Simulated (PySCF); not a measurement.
C4H6N2.
Structure used (PBE0-D3(BJ)/def2-SVP), in Å, numbered top down from 1:
```xyz
12
C4H6N2 angstrom
C      1.8130    0.0087    0.3142
C      0.3401    0.1172    0.1436
N     -0.4521    0.9467    0.7830
C     -1.7144    0.7028    0.3173
C     -1.6935   -0.2950   -0.6250
N     -0.3731   -0.6581   -0.7238
H      2.1249    0.7427    1.0668
H      2.3535    0.2202   -0.6227
H      2.1158   -0.9933    0.6591
H     -2.5786    1.2569    0.6819
H     -2.4747   -0.7657   -1.2164
H      0.0028   -1.3729   -1.3320
```

Level of theory: core-valence-separated Tamm–Dancoff BHandHLYP/aug-pcX-1 (pcseg-1 on H) in PySCF, non-relativistic, gas phase, PBE0-D3(BJ)/def2-SVP geometry. No empirical shift is added; at this level the pattern usually sits a few eV under experiment.

The lowest roots of each edge with f over 0.003 (five at most, numbered afresh; weaker and dark ones are left out), with transition dipoles (au) in the frame of the coordinates:

```json
{"root": "1", "edge": "C", "E (eV)": "284.16", "f": "0.0588", "μx": "0.0123", "μy": "0.0627", "μz": "-0.0661"}
{"root": "2", "edge": "C", "E (eV)": "284.33", "f": "0.0627", "μx": "0.0127", "μy": "0.0647", "μz": "-0.0682"}
{"root": "3", "edge": "C", "E (eV)": "284.69", "f": "0.0706", "μx": "-0.0134", "μy": "-0.0686", "μz": "0.0724"}
{"root": "4", "edge": "C", "E (eV)": "285.56", "f": "0.0079", "μx": "-0.0288", "μy": "0.0148", "μz": "0.0087"}
{"root": "5", "edge": "C", "E (eV)": "285.96", "f": "0.0189", "μx": "-0.0069", "μy": "-0.0354", "μz": "0.0374"}
{"root": "6", "edge": "N", "E (eV)": "397.48", "f": "0.0590", "μx": "-0.0104", "μy": "-0.0531", "μz": "0.0560"}
{"root": "7", "edge": "N", "E (eV)": "400.17", "f": "0.0392", "μx": "0.0084", "μy": "0.0431", "μz": "-0.0455"}
{"root": "8", "edge": "N", "E (eV)": "400.69", "f": "0.0205", "μx": "-0.0151", "μy": "0.0326", "μz": "0.0282"}
{"root": "9", "edge": "N", "E (eV)": "400.92", "f": "0.0042", "μx": "0.0058", "μy": "0.0138", "μz": "0.0141"}
```

Question: Molecules are fixed in this frame and the field points along x. What effective strengths 3 f cos²θ do the roots have (θ between field and μ)?

Answer: root 1 (C4): 0.003, root 2 (C5): 0.003, root 3 (C2): 0.004, root 4 (C1): 0.017, root 5 (C1): 0.001, root 6 (N3): 0.003, root 7 (N6): 0.002, root 8 (N6): 0.007, root 9 (N3): 0.001. Root 4 is the strongest. Averaged over all orientations cos²θ is 1/3, which gives f back.

The PySCF run behind this (12 atoms in its input) needed 19 s on one thread (processor not recorded).
